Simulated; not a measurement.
Molecular dynamics of BH$_{5}$OS

Input:

```yaml
crystal:
  periodic: [false, false, false]
  atoms:
    - { symbol: B, position_ang: [-0.525583, -0.241713, -0.488047] }
    - { symbol: O, position_ang: [0.710835, 0.587617, -0.768262] }
    - { symbol: H, position_ang: [-0.42073, -1.392145, -0.798606] }
    - { symbol: H, position_ang: [-1.556957, 0.345024, -0.675994] }
    - { symbol: H, position_ang: [0.767507, 0.573217, 0.496207] }
    - { symbol: S, position_ang: [-0.120702, -0.101948, 1.619335] }
    - { symbol: H, position_ang: [0.525568, 1.433645, -1.152349] }
    - { symbol: H, position_ang: [0.620164, -1.203598, 1.767715] }
basis:
  gaussian: { orbitals: def2-SVP }
hamiltonian:
  xc: hf
md:
  timestep: 0.5
  n_steps: 200
  ensemble: nve
  temperature: 300.0
  initial_velocities: maxwell_boltzmann
  seed: 5847
```

Run as:

```bash
$ dft run input.yaml --threads 1 --pin off --max-ram 2048MiB --backend cpu --events-out ev --progress --plain --runs-dir out
```

It starts at the highest image of a converged band. Of that band: Neighbouring images differ by up to 1.2 eV, so the band resolves the path poorly. A vibrational analysis at the climbing image gives one clearly imaginary mode, 1768i cm⁻¹: a first-order saddle point.

Output, in part (one step line in 3, the closing report, with atoms numbered from 0):

```
md step     0: t =     0.00 fs  T =   300.0 K  F+E_penalty+E_count = -13599.02687386 eV  E_kin = 0.232668 eV  conserved = -13598.79420586 eV  (32 SCF iters)
md step     3: t =     1.50 fs  T =   180.5 K  F+E_penalty+E_count = -13598.93170318 eV  E_kin = 0.139976 eV  conserved = -13598.79172750 eV  (34 SCF iters)
md step     6: t =     3.00 fs  T =   120.3 K  F+E_penalty+E_count = -13598.88504385 eV  E_kin = 0.093317 eV  conserved = -13598.79172686 eV  (34 SCF iters)
md step     9: t =     4.50 fs  T =   180.4 K  F+E_penalty+E_count = -13598.93205890 eV  E_kin = 0.139915 eV  conserved = -13598.79214425 eV  (34 SCF iters)
md step    12: t =     6.00 fs  T =   282.0 K  F+E_penalty+E_count = -13599.01053017 eV  E_kin = 0.218691 eV  conserved = -13598.79183950 eV  (34 SCF iters)
md step    15: t =     7.50 fs  T =   459.4 K  F+E_penalty+E_count = -13599.14886597 eV  E_kin = 0.356309 eV  conserved = -13598.79255713 eV  (33 SCF iters)
md step    18: t =     9.00 fs  T =   609.5 K  F+E_penalty+E_count = -13599.26838595 eV  E_kin = 0.472731 eV  conserved = -13598.79565537 eV  (32 SCF iters)
md step    21: t =    10.50 fs  T =   494.9 K  F+E_penalty+E_count = -13599.17438535 eV  E_kin = 0.383816 eV  conserved = -13598.79056886 eV  (31 SCF iters)
md step    24: t =    12.00 fs  T =   883.1 K  F+E_penalty+E_count = -13599.48332213 eV  E_kin = 0.684901 eV  conserved = -13598.79842135 eV  (31 SCF iters)
md step    27: t =    13.50 fs  T =   936.7 K  F+E_penalty+E_count = -13599.52254477 eV  E_kin = 0.726429 eV  conserved = -13598.79611552 eV  (33 SCF iters)
md step    30: t =    15.00 fs  T =   571.3 K  F+E_penalty+E_count = -13599.23289671 eV  E_kin = 0.443066 eV  conserved = -13598.78983058 eV  (34 SCF iters)
md step    33: t =    16.50 fs  T =   769.7 K  F+E_penalty+E_count = -13599.38825798 eV  E_kin = 0.596986 eV  conserved = -13598.79127225 eV  (34 SCF iters)
md step    36: t =    18.00 fs  T =  1287.7 K  F+E_penalty+E_count = -13599.79918768 eV  E_kin = 0.998682 eV  conserved = -13598.80050550 eV  (33 SCF iters)
md step    39: t =    19.50 fs  T =   930.2 K  F+E_penalty+E_count = -13599.51199720 eV  E_kin = 0.721423 eV  conserved = -13598.79057404 eV  (33 SCF iters)
md step    42: t =    21.00 fs  T =  1132.5 K  F+E_penalty+E_count = -13599.67810852 eV  E_kin = 0.878355 eV  conserved = -13598.79975320 eV  (31 SCF iters)
md step    45: t =    22.50 fs  T =  1247.1 K  F+E_penalty+E_count = -13599.76294234 eV  E_kin = 0.967185 eV  conserved = -13598.79575726 eV  (32 SCF iters)
md step    48: t =    24.00 fs  T =   976.7 K  F+E_penalty+E_count = -13599.54791593 eV  E_kin = 0.757476 eV  conserved = -13598.79044019 eV  (33 SCF iters)
md step    51: t =    25.50 fs  T =  1214.1 K  F+E_penalty+E_count = -13599.73473414 eV  E_kin = 0.941579 eV  conserved = -13598.79315466 eV  (33 SCF iters)
md step    54: t =    27.00 fs  T =  1379.1 K  F+E_penalty+E_count = -13599.87387241 eV  E_kin = 1.069548 eV  conserved = -13598.80432407 eV  (33 SCF iters)
md step    57: t =    28.50 fs  T =   927.6 K  F+E_penalty+E_count = -13599.50347384 eV  E_kin = 0.719427 eV  conserved = -13598.78404676 eV  (33 SCF iters)
md step    60: t =    30.00 fs  T =  1438.9 K  F+E_penalty+E_count = -13599.92019986 eV  E_kin = 1.115930 eV  conserved = -13598.80426987 eV  (32 SCF iters)
md step    63: t =    31.50 fs  T =   890.7 K  F+E_penalty+E_count = -13599.48171421 eV  E_kin = 0.690804 eV  conserved = -13598.79090983 eV  (31 SCF iters)
md step    66: t =    33.00 fs  T =   693.4 K  F+E_penalty+E_count = -13599.32660939 eV  E_kin = 0.537764 eV  conserved = -13598.78884514 eV  (33 SCF iters)
md step    69: t =    34.50 fs  T =  1198.0 K  F+E_penalty+E_count = -13599.72965625 eV  E_kin = 0.929105 eV  conserved = -13598.80055151 eV  (31 SCF iters)
md step    72: t =    36.00 fs  T =   858.1 K  F+E_penalty+E_count = -13599.45682441 eV  E_kin = 0.665543 eV  conserved = -13598.79128116 eV  (32 SCF iters)
md step    75: t =    37.50 fs  T =  1099.3 K  F+E_penalty+E_count = -13599.65403887 eV  E_kin = 0.852543 eV  conserved = -13598.80149545 eV  (32 SCF iters)
md step    78: t =    39.00 fs  T =  1180.7 K  F+E_penalty+E_count = -13599.71114588 eV  E_kin = 0.915710 eV  conserved = -13598.79543634 eV  (32 SCF iters)
md step    81: t =    40.50 fs  T =   906.8 K  F+E_penalty+E_count = -13599.49228144 eV  E_kin = 0.703268 eV  conserved = -13598.78901381 eV  (32 SCF iters)
md step    84: t =    42.00 fs  T =  1336.0 K  F+E_penalty+E_count = -13599.83084816 eV  E_kin = 1.036184 eV  conserved = -13598.79466434 eV  (32 SCF iters)
md step    87: t =    43.50 fs  T =  1496.6 K  F+E_penalty+E_count = -13599.96541641 eV  E_kin = 1.160669 eV  conserved = -13598.80474716 eV  (31 SCF iters)
md step    90: t =    45.00 fs  T =  1066.7 K  F+E_penalty+E_count = -13599.61200691 eV  E_kin = 0.827260 eV  conserved = -13598.78474669 eV  (33 SCF iters)
md step    93: t =    46.50 fs  T =  1624.8 K  F+E_penalty+E_count = -13600.06381515 eV  E_kin = 1.260161 eV  conserved = -13598.80365385 eV  (32 SCF iters)
md step    96: t =    48.00 fs  T =  1124.4 K  F+E_penalty+E_count = -13599.66264709 eV  E_kin = 0.872037 eV  conserved = -13598.79060992 eV  (32 SCF iters)
md step    99: t =    49.50 fs  T =   995.7 K  F+E_penalty+E_count = -13599.56224003 eV  E_kin = 0.772247 eV  conserved = -13598.78999279 eV  (33 SCF iters)
md step   102: t =    51.00 fs  T =  1375.4 K  F+E_penalty+E_count = -13599.86785744 eV  E_kin = 1.066706 eV  conserved = -13598.80115166 eV  (32 SCF iters)
md step   105: t =    52.50 fs  T =   902.3 K  F+E_penalty+E_count = -13599.48802010 eV  E_kin = 0.699802 eV  conserved = -13598.78821765 eV  (32 SCF iters)
md step   108: t =    54.00 fs  T =  1193.7 K  F+E_penalty+E_count = -13599.72946072 eV  E_kin = 0.925753 eV  conserved = -13598.80370763 eV  (32 SCF iters)
md step   111: t =    55.50 fs  T =  1054.6 K  F+E_penalty+E_count = -13599.61208422 eV  E_kin = 0.817874 eV  conserved = -13598.79421048 eV  (32 SCF iters)
md step   114: t =    57.00 fs  T =   711.3 K  F+E_penalty+E_count = -13599.34072642 eV  E_kin = 0.551634 eV  conserved = -13598.78909266 eV  (33 SCF iters)
md step   117: t =    58.50 fs  T =  1094.5 K  F+E_penalty+E_count = -13599.64362970 eV  E_kin = 0.848820 eV  conserved = -13598.79481011 eV  (32 SCF iters)
md step   120: t =    60.00 fs  T =  1191.3 K  F+E_penalty+E_count = -13599.72727714 eV  E_kin = 0.923912 eV  conserved = -13598.80336507 eV  (33 SCF iters)
md step   123: t =    61.50 fs  T =   871.3 K  F+E_penalty+E_count = -13599.46302510 eV  E_kin = 0.675721 eV  conserved = -13598.78730409 eV  (33 SCF iters)
md step   126: t =    63.00 fs  T =  1384.3 K  F+E_penalty+E_count = -13599.87496768 eV  E_kin = 1.073628 eV  conserved = -13598.80133967 eV  (32 SCF iters)
md step   129: t =    64.50 fs  T =  1049.1 K  F+E_penalty+E_count = -13599.60450368 eV  E_kin = 0.813613 eV  conserved = -13598.79089040 eV  (33 SCF iters)
md step   132: t =    66.00 fs  T =  1106.1 K  F+E_penalty+E_count = -13599.64892322 eV  E_kin = 0.857883 eV  conserved = -13598.79104005 eV  (38 SCF iters)
md step   135: t =    67.50 fs  T =  1526.4 K  F+E_penalty+E_count = -13599.98542582 eV  E_kin = 1.183815 eV  conserved = -13598.80161045 eV  (33 SCF iters)
md step   138: t =    69.00 fs  T =  1154.7 K  F+E_penalty+E_count = -13599.68251987 eV  E_kin = 0.895541 eV  conserved = -13598.78697889 eV  (32 SCF iters)
md step   141: t =    70.50 fs  T =  1518.6 K  F+E_penalty+E_count = -13599.98181029 eV  E_kin = 1.177734 eV  conserved = -13598.80407638 eV  (36 SCF iters)
md step   144: t =    72.00 fs  T =  1285.4 K  F+E_penalty+E_count = -13599.79073786 eV  E_kin = 0.996882 eV  conserved = -13598.79385557 eV  (36 SCF iters)
md step   147: t =    73.50 fs  T =   922.5 K  F+E_penalty+E_count = -13599.50522896 eV  E_kin = 0.715454 eV  conserved = -13598.78977529 eV  (38 SCF iters)
md step   150: t =    75.00 fs  T =  1190.1 K  F+E_penalty+E_count = -13599.71827613 eV  E_kin = 0.922993 eV  conserved = -13598.79528280 eV  (33 SCF iters)
md step   153: t =    76.50 fs  T =  1137.9 K  F+E_penalty+E_count = -13599.68406837 eV  E_kin = 0.882474 eV  conserved = -13598.80159447 eV  (33 SCF iters)
md step   156: t =    78.00 fs  T =   827.4 K  F+E_penalty+E_count = -13599.43282341 eV  E_kin = 0.641688 eV  conserved = -13598.79113493 eV  (31 SCF iters)
md step   159: t =    79.50 fs  T =  1156.3 K  F+E_penalty+E_count = -13599.69515893 eV  E_kin = 0.896765 eV  conserved = -13598.79839440 eV  (32 SCF iters)
md step   162: t =    81.00 fs  T =   950.5 K  F+E_penalty+E_count = -13599.52908296 eV  E_kin = 0.737132 eV  conserved = -13598.79195090 eV  (35 SCF iters)
md step   165: t =    82.50 fs  T =  1082.2 K  F+E_penalty+E_count = -13599.63088816 eV  E_kin = 0.839280 eV  conserved = -13598.79160839 eV  (33 SCF iters)
md step   168: t =    84.00 fs  T =  1450.4 K  F+E_penalty+E_count = -13599.92715430 eV  E_kin = 1.124884 eV  conserved = -13598.80227027 eV  (32 SCF iters)
md step   171: t =    85.50 fs  T =  1095.6 K  F+E_penalty+E_count = -13599.63582384 eV  E_kin = 0.849730 eV  conserved = -13598.78609335 eV  (32 SCF iters)
md step   174: t =    87.00 fs  T =  1494.3 K  F+E_penalty+E_count = -13599.96112598 eV  E_kin = 1.158884 eV  conserved = -13598.80224159 eV  (32 SCF iters)
md step   177: t =    88.50 fs  T =  1298.1 K  F+E_penalty+E_count = -13599.80175342 eV  E_kin = 1.006724 eV  conserved = -13598.79502932 eV  (34 SCF iters)
md step   180: t =    90.00 fs  T =   926.6 K  F+E_penalty+E_count = -13599.50817808 eV  E_kin = 0.718596 eV  conserved = -13598.78958224 eV  (38 SCF iters)
md step   183: t =    91.50 fs  T =  1185.0 K  F+E_penalty+E_count = -13599.71481039 eV  E_kin = 0.919046 eV  conserved = -13598.79576480 eV  (38 SCF iters)
md step   186: t =    93.00 fs  T =  1145.2 K  F+E_penalty+E_count = -13599.68679268 eV  E_kin = 0.888162 eV  conserved = -13598.79863117 eV  (33 SCF iters)
md step   189: t =    94.50 fs  T =   973.7 K  F+E_penalty+E_count = -13599.55038215 eV  E_kin = 0.755131 eV  conserved = -13598.79525131 eV  (33 SCF iters)
md step   192: t =    96.00 fs  T =  1068.5 K  F+E_penalty+E_count = -13599.62581837 eV  E_kin = 0.828683 eV  conserved = -13598.79713552 eV  (33 SCF iters)
md step   195: t =    97.50 fs  T =   751.5 K  F+E_penalty+E_count = -13599.37397841 eV  E_kin = 0.582870 eV  conserved = -13598.79110879 eV  (33 SCF iters)
md step   198: t =    99.00 fs  T =   871.6 K  F+E_penalty+E_count = -13599.46793002 eV  E_kin = 0.675992 eV  conserved = -13598.79193846 eV  (34 SCF iters)
md step   200: t =   100.00 fs  T =  1147.5 K  F+E_penalty+E_count = -13599.69002550 eV  E_kin = 0.889986 eV  conserved = -13598.80003917 eV  (36 SCF iters)
Total energy: -13599.69002550 eV, -499.7793902361 hartree
Atom 0 at    -0.937695    -0.556436     0.169489 Å, force     0.691322     0.324122     2.126789 eV/Å
Atom 1 at     1.485634     1.191212    -1.944657 Å, force    -2.027598     1.255829    -0.088927 eV/Å
Atom 2 at    -0.667062    -1.482091    -0.514789 Å, force     0.331668    -0.421567     0.259082 eV/Å
Atom 3 at    -1.609814     0.284892    -0.323565 Å, force    -0.159780     0.419043     0.282038 eV/Å
Atom 4 at     1.799313     1.578508    -1.122422 Å, force    -0.577998    -0.165144    -0.827653 eV/Å
Atom 5 at    -0.386489    -0.323980     2.035127 Å, force    -0.835293    -0.135269    -2.653560 eV/Å
Atom 6 at     0.630004     1.646757    -2.197160 Å, force     2.543520    -1.120873     0.993337 eV/Å
Atom 7 at     0.358566    -1.415207     2.190628 Å, force     0.034160    -0.156141    -0.091105 eV/Å
Dipole moment:    -0.112132     0.121148     0.033047 e Å
```

The run went to its last step. The conserved energy stayed within 1.5 meV per atom of its start (net change -0.73 meV per atom), so the integration is sound. The system heated up, since it started high on the potential surface and ran downhill. A run of 0.1 ps of so small a system gives no equilibrium averages. The orbitals stay closed-shell, which can raise the energy where a bond breaks towards radicals; this wasn't checked here.

The step under study would form B1–S6, O2–H5 and break B1–O2, H5–S6. These pairs go: B1–S6 2.15 → 1.96 Å, O2–H5 1.27 → 0.96 Å, B1–O2 1.51 → 3.66 Å, H5–S6 1.58 → 4.29 Å. In the last frame they stand as after the step (other bonds may differ from the relaxed reactants and products). It ends as BH3S + H2O. Pairs count as bonded within 1.25 times the sum of covalent radii (0.12 Å more for H–H).

Last frame:

```xyz
8
Properties=species:S:1:pos:R:3
B -0.938 -0.556 0.170
O 1.486 1.191 -1.945
H -0.667 -1.482 -0.515
H -1.610 0.285 -0.324
H 1.799 1.579 -1.122
S -0.387 -0.324 2.035
H 0.630 1.647 -2.197
H 0.359 -1.415 2.191
```

The run took 8 min on 1 CPU thread of a shared host.
